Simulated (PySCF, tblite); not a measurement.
Isomers of C5H7O (doublet state). Calculated harmonic vibrations of the isolated species, GFN2-xTB (tblite), most abundant isotopes, no scaling. This tight-binding method is rough: wavenumbers can miss measured ones by several per cent, in bad cases by 10 to 20. One conformer each. Open shells enter through the occupations alone, without spin polarisation, and single modes of such species can be off by tens of per cent.

Electronic energies: B3LYP/pcH-1 single points on the GFN2-xTB geometries (PySCF, gas phase).

```json
{"SMILES": "OC[CH]C1=CC1", "electronic energy, lowest = 0 (kJ/mol)": "149.5"}
{"SMILES": "[CH]1CC2(CC2)O1", "electronic energy, lowest = 0 (kJ/mol)": "146.3"}
{"SMILES": "[CH2]OC1(C)C=C1", "electronic energy, lowest = 0 (kJ/mol)": "224.6"}
{"SMILES": "CO[C@@]1(C)[C]=C1", "electronic energy, lowest = 0 (kJ/mol)": "269.3"}
{"SMILES": "C=[C]OCC=C", "electronic energy, lowest = 0 (kJ/mol)": "154.7"}
{"SMILES": "C[C]1CC=CO1", "electronic energy, lowest = 0 (kJ/mol)": "0.0"}
{"SMILES": "[CH2]C(=O)C1CC1", "electronic energy, lowest = 0 (kJ/mol)": "2.0"}
{"SMILES": "O[CH]CC1=CC1", "electronic energy, lowest = 0 (kJ/mol)": "205.0"}
{"SMILES": "COC[C]1C=C1", "electronic energy, lowest = 0 (kJ/mol)": "266.1"}
```

Question: How do GFN2-xTB zero-point energies change the relative energies?

Answer: 
```
           SMILES  ZPE (kJ/mol)  of it from modes above 1550 cm⁻¹  electronic (kJ/mol)  with ZPE, lowest = 0 (kJ/mol)  lowest mode (cm⁻¹)  rings
      C[C]1CC=CO1         272.4                             134.2                  0.0                            1.1                  70      1
  [CH2]C(=O)C1CC1         269.3                             129.9                  2.0                            0.0                  60      1
  [CH]1CC2(CC2)O1         275.4                             128.0                146.3                          150.4                 179      2
     OC[CH]C1=CC1         265.1                             139.0                149.5                          143.3                  80      1
       C=[C]OCC=C         263.4                             147.1                154.7                          146.8                  20      0
     O[CH]CC1=CC1         267.0                             141.1                205.0                          200.7                  70      1
  [CH2]OC1(C)C=C1         261.9                             140.8                224.6                          215.2                  57      1
      COC[C]1C=C1         265.6                             136.2                266.1                          260.5                  77      1
CO[C@@]1(C)[C]=C1         267.1                             137.2                269.3                          265.2                  60      1
```

The zero-point energies span 13.5 kJ/mol, from `[CH2]OC1(C)C=C1` to `[CH]1CC2(CC2)O1`. With it `[CH2]C(=O)C1CC1` becomes the lowest.

Question: And how do the electronic energies of GFN2-xTB itself compare?

Answer: `C[C]1CC=CO1` 0.0; `[CH2]C(=O)C1CC1` 82.2; `[CH]1CC2(CC2)O1` 117.5; `OC[CH]C1=CC1` 188.4; `C=[C]OCC=C` 217.5; `O[CH]CC1=CC1` 252.0; `[CH2]OC1(C)C=C1` 264.1; `COC[C]1C=C1` 305.8; `CO[C@@]1(C)[C]=C1` 303.1 kJ/mol, lowest = 0. Against the energies above, taken from the same isomer `C[C]1CC=CO1`, the largest difference is 80.2 kJ/mol.

Question: What do entropy and thermal enthalpy add at 298.15 K and 1 bar (rigid rotor, harmonic oscillator, one conformer each)?

Answer: 
```
           SMILES  point group  symmetry number  S (J/(mol K))  H − H(0) (kJ/mol)  ZPE + H − H(0) − TS (kJ/mol)
      C[C]1CC=CO1           C1                1          333.4              18.84                         191.8
  [CH2]C(=O)C1CC1           Cs                1          337.8              19.76                         188.4
  [CH]1CC2(CC2)O1           C1                1          313.9              16.96                         198.8
     OC[CH]C1=CC1           C1                1          347.9              21.22                         182.7
     O[CH]CC1=CC1           C1                1          352.9              21.34                         183.1
  [CH2]OC1(C)C=C1           C1                1          351.7              21.94                         179.0
      COC[C]1C=C1           C1                1          347.9              21.06                         183.0
CO[C@@]1(C)[C]=C1           C1                1          346.7              21.19                         185.0
```

S holds R ln(2S + 1) for the spin.

Not tabulated: `C=[C]OCC=C` (lowest mode only 20 cm⁻¹).

Wall-clock times with 13 atoms in the input: PySCF (9 runs), 27 to 79 s each. They ran on one thread of various AMD EPYC and Arm Neoverse processors. The times give a sense of scale. The hosts were shared, so the times are rough.
